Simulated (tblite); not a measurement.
C6H11 (doublet state).
Numbering: `[CH2:1]=[CH:2][CH2:3][C:4]([CH3:5])[CH3:6]` (hydrogens: H7, H8 on C1; H9 on C2; H10, H11 on C3; H12, H13, H14 on C5; H15, H16, H17 on C6)

Structure optimised with GFN2-xTB, isolated species. This method treats the open shell by occupation alone, without spin polarisation.

Q: What internal coordinates does the optimisation give?

A: 
```tsv
bond	length (Å)
C1=C2	1.321
C2–C3	1.506
C3–C4	1.490
C4–C5, C4–C6	1.485
C1–H7	1.077
C1–H8	1.078
C2–H9	1.082
C3–H10, C3–H11	1.093
C5–H12 and 3 like bonds	1.090
C5–H13, C6–H15	1.098
```

Bonds in one row agree within 0.01 Å and their mean is given. A selection of angles:
```tsv
angle	degrees
C2–C1–H7	122.1
C2–C1–H8	121.7
H7–C1–H8	116.2
C1–C2–C3	124.3
C1–C2–H9	120.6
C3–C2–H9	115.0
C2–C3–C4	107.7
C2–C3–H10	109.3
C4–C3–H10	110.6
H10–C3–H11	109.1
C3–C4–C5	119.9
C5–C4–C6	118.7
C4–C5–H12	111.2
H12–C5–H13	107.5
H12–C5–H14	108.8
```

Torsions: C1–C2–C3–C4 105° (anticlinal); C2–C3–C4–C5 85° (synclinal). The mirror-image conformer, all signs reversed, is as good.

The 5 C–C bonds span 1.321 Å (C1=C2, drawn double) to 1.506 Å (C2–C3, drawn single), a spread of 0.185 Å. C2 (carbon bonded to 2 C and H) is planar (angles 124.3°, 120.6° and 115.0°, sum 359.9°, 0.03 Å off the plane of its three neighbours). C4 (carbon bonded to 3 C) is almost planar (angles 119.9°, 119.2° and 118.7°, sum 357.7°, 0.13 Å off the plane of its three neighbours). C1 (carbon bonded to C and 2 H) is planar (angles 122.1°, 121.7° and 116.2°, sum 360.0°, 0.00 Å off the plane of its three neighbours). Of the pairs four or more bonds apart, H11···H12 is among the closest relative to their van der Waals radii: 2.39 Å, 100 % of the sum of Bondi's values.

Point group: C1 (no symmetry element, even within 0.4 Å). Its lowest GFN2-xTB frequency is 14 cm⁻¹, too small to tell a flat minimum from a shallow saddle. 2 starts were optimised and ended at 0.00 and 0.15 kcal/mol (GFN2-xTB); the lowest of these is shown.

Time: 0.21 s of wall time. Hardware: one thread, Intel Xeon 6975P-C (x86_64) (shared host). That covers the optimisation of the geometry.

All values are computed, not measured.
